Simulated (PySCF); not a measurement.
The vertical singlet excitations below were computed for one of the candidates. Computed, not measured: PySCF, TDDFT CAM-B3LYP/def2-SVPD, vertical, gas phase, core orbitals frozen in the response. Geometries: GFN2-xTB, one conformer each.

```
state  E (eV)  λ (nm)       f
   S1    4.50   275.5  0.0072
   S2    5.62   220.8   0.201
   S3    6.37   194.6  0.0074
   S4    6.94   178.7   0.021
   S5    7.38   168.0   0.037
   S6    7.44   166.5   0.076
   S7    7.49   165.6   0.103
   S8    7.59   163.3  0.0076
```

Question: Which structure fits? All have the formula C5H11P.
A. `C=P[C@H](C)CC`
B. `P1(=C)(CC1)CC`
C. `C=CCPCC`

Answer: A. Its S1, at 4.50 eV, is the lowest among the candidates; the nearest of the others has S1 at 4.76 eV. S1 is HOMO-1→LUMO (74%), HOMO→LUMO (24%). Löwdin shares by element: HOMO carbon 48% or more, phosphorus 38%; LUMO phosphorus 42%, carbon 38% or more, hydrogen 4% or more (atoms not listed hold the other 15%). At the same level the other candidates give, for their lowest levels:
- `C=P1(CC)CC1`: 4.76 eV (f 0.159); 5.18 eV (f 0.015); 5.63 eV (f 0.049); 5.95 eV (f 0.011); 6.12 eV (f 0.006); T1 3.54 eV; HOMO -6.51, LUMO 1.13 eV
- `C=CCPCC`: 6.26 eV (f 0.017); 6.51 eV (f 0.129); 6.62 eV (f 0.049); 7.05 eV (f 0.063); 7.22 eV (f 0.310); T1 4.38 eV; HOMO -8.11, LUMO 1.21 eV

The values belong to the conformer `[CH2:1]=[P:2][C@H:3]([CH3:4])[CH2:5][CH3:6]`: C1–P2–C3–C4 -88°, P2–C3–C5–C6 -66°.
Triplets come from the Tamm–Dancoff approximation.

Timing: 3 timed runs behind this (TDDFT CAM-B3LYP/def2-SVPD; inputs of 17 atoms) took 40 to 91 s of wall time each, on one thread of Arm Neoverse V2 (where recorded). Some hosts were shared with other jobs.
